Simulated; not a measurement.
in.yaml

```yaml
crystal:
  periodic: [false, false, false]
  atoms:
    - {symbol: Si, position_ang: [0.050000, 0.050000, 2.515000]}
    - {symbol: F, position_ang: [0.000000, 0.000000, 2.515000]}
basis:
  gaussian: {orbitals: aug-cc-pVDZ}
total_charge: 1
magnetization: {spin_polarized: false}
correlation: {method: bccd, electrons: valence}
scf: {lower_state_search: off}
```

```sh
$ dft run in.yaml --threads 1 --pin off --events-out ev --progress --plain --max-ram 2393MiB
```

(1) One thing in this input was set wrong on purpose, beside settings that are merely unusual. What is the gravest fault, and what does the program do?

## Answers

(1) Atoms on top of each other. How the run ends: converged.
```
these checks for a lower state are left out or cut short: stability, starts, cluster_reference, orbital_swaps, neighbouring_geometries, increment
487 factors; integrals over basis functions are off by at most 1.2e-5 eV
mean field evaluation 1: about 6273.7747 eV, gradient 1.2e2 eV
mean field evaluation 2: about 6273.5754 eV, gradient 1.2e2 eV
mean field evaluation 4: about 6270.4293 eV, gradient 2.6e0 eV
mean field evaluation 8: about 6270.2963 eV, gradient 1.3e-1 eV
mean field evaluation 16: about 6270.2965 eV, gradient 1.1e-6 eV
a density is far from that of the atoms, so the factors are made again for it
544 factors; integrals over basis functions are off by at most 2.9e-6 eV
mean field evaluation 32: about 6270.2950 eV, gradient 7.8e-2 eV
mean field 6270.29537619 eV, 230.4291049163 hartree, gradient 2.7e-6 eV, S^2 0.000000; 1 other end points of the search recorded, 0 dependent functions left out
6 core orbitals not correlated: weight in the atoms' cores, before any rotation towards them, 0.739 or more for the frozen orbitals, at most 0.123 for the correlated occupied ones
reference 6270.29537619 eV, 230.4291049163 hartree; 5, 5 occupied and 39, 39 virtual orbitals, 544 factors
second order -2.12633674 eV of doubles, -0.00000000 eV of singles
cycle   1  -2.29655224 eV  change   -1.7e-1 eV  update   4.4e-2
cycle   2  -2.40391984 eV  change   -1.1e-1 eV  update   2.7e-2
cycle   3  -2.47322988 eV  change   -6.9e-2 eV  update   1.8e-2
cycle   4  -2.49320986 eV  change   -2.0e-2 eV  update   8.8e-3
cycle   5  -2.50577118 eV  change   -1.3e-2 eV  update   4.3e-3
cycle   6  -2.50687107 eV  change   -1.1e-3 eV  update   2.7e-3
cycle   7  -2.50691124 eV  change   -4.0e-5 eV  update   1.9e-3
cycle   8  -2.50845734 eV  change   -1.5e-3 eV  update   1.2e-3
cycle   9  -2.50823480 eV  change    2.2e-4 eV  update   5.2e-4
cycle  10  -2.50831731 eV  change   -8.3e-5 eV  update   2.8e-4
cycle  11  -2.50825897 eV  change    5.8e-5 eV  update   1.5e-4
cycle  12  -2.50830928 eV  change   -5.0e-5 eV  update   5.9e-5
cycle  13  -2.50826135 eV  change    4.8e-5 eV  update   2.5e-5
cycle  14  -2.50824280 eV  change    1.9e-5 eV  update   1.0e-5
cycle  15  -2.50823688 eV  change    5.9e-6 eV  update   5.7e-6
Total energy: 6267.78713932 eV, 230.3369289111 hartree
Checks for a lower state left out: stability, starts, cluster_reference, orbital_swaps, neighbouring_geometries, increment
```

Run time: the BCCD/aug-cc-pVDZ run behind this (2 atoms in its input) took 0.72 s of wall time on one thread of Arm Neoverse V2. The host was shared with other jobs. The program was a development build.
